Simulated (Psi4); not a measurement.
**CCSD(T)/cc-pVDZ (sweep point 1) run of HOF (hypofluorous acid)**

Aim: the energy change on altering one bond length of HOF (hypofluorous acid) at CCSD(T)/cc-pVDZ (sweep point 1), from 2 runs. 

Program for the calculation: Psi4 1.11.

## (1) The system as given

HOF has 3 atoms, charge 0, and is taken as a singlet. SMILES: `OF`. Geometry: relaxed at PBE0-D4/def2-TZVP.

Bond lengths: O1–F2 1.406 Å, O1–H3 0.969 Å. Angles: F2–O1–H3 99.1°.

## (2) The energy at CCSD(T)/cc-pVDZ (sweep point 1)

The input, calc.dat:

```
memory 1600 MB

molecule system {
  0 1
  O      0.430590    -0.210340     0.216330
  F     -0.221910     1.014620    -0.010980
  H     -0.208690    -0.804280    -0.205350
  units angstrom
  symmetry c1
}

set basis cc-pVDZ
set puream true
set scf_type pk
set num_frozen_docc 0

e_tot = energy("ccsd(t)")
print_variables()
```

On the command line:

```
psi4 calc.dat calc.out -n 1
```

calc.out:

```text
[...]
  Running in c1 symmetry.
[...]
  Nuclear repulsion =   34.062701107921029
[...]
  Multiplicity = 1
[...]
  Nalpha       = 9
  Nbeta        = 9
[...]
    Number of basis functions: 33
[...]
   @RHF iter   1:  -174.71957465858065   -6.76208e-01   7.59359e-03 ADIIS/DIIS
[...]
   @RHF iter  12:  -174.74639630026752   -1.02318e-12   7.39501e-09 DIIS
[...]
    Orbital Energies [Eh]
    ---------------------
    Doubly Occupied:
       1A    -26.343269     2A    -20.687385     3A     -1.654052
       4A     -1.308760     5A     -0.775257     6A     -0.720476
       7A     -0.683437     8A     -0.596833     9A     -0.533532
[...]
  @RHF Final Energy:  -174.74639630026752
   => Energetics <=
    Nuclear Repulsion Energy =             34.0627011079210291
    One-Electron Energy =                -311.0121952775444925
    Two-Electron Energy =                 102.2030978693559291
    Total Energy =                       -174.7463963002675200
[...]
 Multipole Moments:
 ------------------------------------------------------------------------------------
     Multipole            Electronic (a.u.)      Nuclear  (a.u.)        Total (a.u.)
 ------------------------------------------------------------------------------------
 L = 1.  Multiply by 2.5417464519 to convert [e a0] to [Debye]
 Dipole X            :         -0.3613464           -0.0741923           -0.4355387
 Dipole Y            :          0.9600040           -1.7197104           -0.7597064
 Dipole Z            :         -0.0000000            0.0000000           -0.0000000
 Magnitude           :                                                    0.8756984
[...]
      * MP2 total energy                      = -175.134928154229073
[...]
      * CCSD total energy                     = -175.146183698282044
[...]
      * CCSD(T) total energy                  = -175.154678655692067
[...]
```

Wall time 5.4 s (1 thread of Intel Xeon at 2.70GHz, shared host); peak memory 0.21 GiB.

## (3) The distorted shape at the same level

The input, calc.dat:

```
memory 1600 mb

molecule mol {
  O      0.942030     0.264827     0.553685
  F      0.289530     1.489787     0.326375
  H     -0.208690    -0.804280    -0.205350
  symmetry c1
}

set globals {
  basis cc-pVDZ
  reference rhf
  puream true
  scf_type pk
  num_frozen_docc 0
}

result, w = energy('ccsd(t)', return_wfn=True)
print_variables()
```

On the command line:

```
psi4 -i calc.dat -o calc.out -n 1
```

calc.out:

```text
[...]
  Running in c1 symmetry.
[...]
  Nuclear repulsion =   31.496395106691306
[...]
  Multiplicity = 1
[...]
  Nalpha       = 9
  Nbeta        = 9
[...]
    Number of basis functions: 33
[...]
   @RHF iter   1:  -174.51534896016770   -8.64995e-01   8.19856e-03 ADIIS/DIIS
[...]
   @RHF iter  13:  -174.57429348147261   -5.11591e-13   4.66903e-09 DIIS
[...]
    Orbital Energies [Eh]
    ---------------------
    Doubly Occupied:
       1A    -26.330473     2A    -20.715095     3A     -1.631988
       4A     -1.229147     5A     -0.706794     6A     -0.694682
       7A     -0.657327     8A     -0.519592     9A     -0.480047
[...]
  @RHF Final Energy:  -174.57429348147261
   => Energetics <=
    Nuclear Repulsion Energy =             31.4963951066913062
    One-Electron Energy =                -306.2110891919649021
    Two-Electron Energy =                 100.1404006038010124
    Total Energy =                       -174.5742934814725800
[...]
 Multipole Moments:
 ------------------------------------------------------------------------------------
     Multipole            Electronic (a.u.)      Nuclear  (a.u.)        Total (a.u.)
 ------------------------------------------------------------------------------------
 L = 1.  Multiply by 2.5417464519 to convert [e a0] to [Debye]
 Dipole X            :         -0.0136328           -0.6469570           -0.6605897
 Dipole Y            :          1.2223564           -2.1672661           -0.9449098
 Dipole Z            :          0.0000000           -0.0000000           -0.0000000
 Magnitude           :                                                    1.1529238
[...]
      * MP2 total energy                      = -175.001730871154081
[...]
      * CCSD total energy                     = -175.020290163682773
[...]
      * CCSD(T) total energy                  = -175.036637092352919
[...]
```

Run time: 6 s. Hardware: 1 thread of Intel Xeon at 2.70GHz, shared host; peak memory 0.21 GiB.

## (4) What came out

At CCSD(T)/cc-pVDZ (sweep point 1):

| quantity | value |
| --- | --- |
| first shape: total energy | -175.15468 Eh |
| first shape: HOMO energy (Hartree–Fock orbitals) | -14.52 eV |
| first shape: LUMO energy (Hartree–Fock orbitals) | 4.41 eV |
| first shape: HOMO–LUMO gap (Hartree–Fock orbitals) | 18.93 eV |
| first shape: correlation energy | -408.3 mEh |
| first shape: (T) correction | -8.49 mEh |
| first shape: T1 diagnostic | 0.009 |
| distorted shape: total energy | -175.03664 Eh |
| distorted shape: HOMO energy (Hartree–Fock orbitals) | -13.06 eV |
| distorted shape: LUMO energy (Hartree–Fock orbitals) | -0.76 eV |
| distorted shape: HOMO–LUMO gap (Hartree–Fock orbitals) | 12.31 eV |
| distorted shape: correlation energy | -462.3 mEh |
| distorted shape: (T) correction | -16.35 mEh |
| distorted shape: T1 diagnostic | 0.025 |
| energy change with the O1–H3 bond stretched from 0.969 to 1.745 Å | 3.212 eV |

What this shows: With the O1–H3 bond stretched from 0.969 to 1.745 Å the energy rises by 3.21 eV (310 kJ/mol). The first shape isn't relaxed at this level, so the change isn't measured from a minimum. A restricted reference can't describe the breaking bond well at this length. The triples (first shape) make up 2.1 % of the correlation energy. The T1 diagnostic (distorted shape) of 0.025 is above the customary mark for such species, so a single reference may not serve. The triples (distorted shape) make up 3.5 % of the correlation energy.
